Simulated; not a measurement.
## Relaxing Te2S3

Method: DFT PBE, scalar-relativistic, plane waves, PAW. Cutoff 420 eV, Γ-centred k mesh, Gaussian smearing, no spin polarisation in the final step.

Te2S3 was placed on the tetradymite structure type (R-3m, No. 166), with Te in place of Bi, S in place of Te, at a guessed volume.

```
Te S
1.0
     2.01184    1.16153    9.32588
    -2.01184    1.16153    9.32588
     0.00000   -2.32307    9.32588
Te S
2 3
Direct
  0.40000 0.40000 0.40000
  0.60000 0.60000 0.60000
  0.00000 0.00000 0.00000
  0.20950 0.20950 0.20950
  0.79050 0.79050 0.79050
```

Cell and atoms relax at zero pressure; the relaxation can't lower the symmetry of the start. After a coarse first stage the cell is made exact in the group found at 0.06 Å.

Energies over the elements count from the elements' standard structures at the same level, with no empirical corrections.

Q: What does it relax into?

A: It keeps R-3m (No. 166). The result has the tetradymite structure. Conventional cell: a = 4.197 Å, c = 27.467 Å. Te has 3 S at 2.68 Å and 3 S at 2.93 Å; around S on Wyckoff site a (1 atom of the primitive cell) lie 6 Te at 2.93 Å; S on Wyckoff site c (2 atoms of the primitive cell) has 3 Te at 2.68 Å.

Space group R-3m:H (No. 166). a = 4.197 Å, b = 4.197 Å, c = 27.467 Å, α = 90.00°, β = 90.00°, γ = 120.00°
```
atom site symmetry x y z
  Te    6c        3m  0.6667  0.3333  0.7263
   S    3a       -3m  0.0000  0.0000  0.0000
   S    6c        3m  0.3333  0.6667  0.8986
```

Q: What are its volume, energy, density and gap?

A: The volume per atom is 27.9 Å³. The density is 4.2 g/cm³, the energy over the elements is 0.22 eV/atom and the gap on the 12×12×12 mesh is 0 eV (a metal).

The final run used a 12×12×12 mesh on its 5-atom cell and 0.10 eV smearing. For metals, differences of a few meV/atom aren't resolved. Weakly bound directions are ill-defined at this level, which has no dispersion term. Spin–orbit coupling is left out. A structure relaxed within its symmetry needn't be a true minimum. The steps took roughly 5 core-minutes in all.